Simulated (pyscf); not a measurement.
Elementary routes open to H₃Si–SiH(Cl)–Cl in the gas phase (singlet surface):
A. SiH₄ + Cl–Si:–Cl [singlet] (Si–Si, H–Si broken; H–Si formed)
B. H₃Si–Cl + :HSi–Cl [singlet] (Si–Si, Cl–Si broken; Cl–Si formed)

Optimised with ωB97X-D3(BJ)/def2-SVP in PySCF. Correlated levels are frozen-core, on RHF or UHF. ΔMP2 is the change of the MP2 total energy from the triple- to the quadruple-zeta basis.

Question: Rank the routes by free-energy barrier at 900 K, lowest first, for CCSD(T)/def2-TZVPP + ΔMP2(QZVPP) energies (ideal gas, 1 atm, RRHO with modes under 100 cm⁻¹ raised to 100, one conformer, R ln 2 for chiral ones without a mode under 150 cm⁻¹).

Answer: B (2.25 eV), A (2.30 eV)

Route B is the fastest of these, ahead of the next by 0.05 eV. The most stable products are those of A (ΔG = +0.21 eV), whose barrier is 0.05 eV higher: the kinetic and the thermodynamic product differ. At 298 K B is still the fastest. B: On the product side the descent ends in a bound adduct, 0.40 eV under the separated species and 0.26 eV under the saddle at ωB97X-D3(BJ)/def2-TZVP. Only these routes are compared; each barrier is that of the saddle found, and lower ones may exist. The CCSD(T) − MP2 part came from the unnamed code, without density fitting, on the same reference.
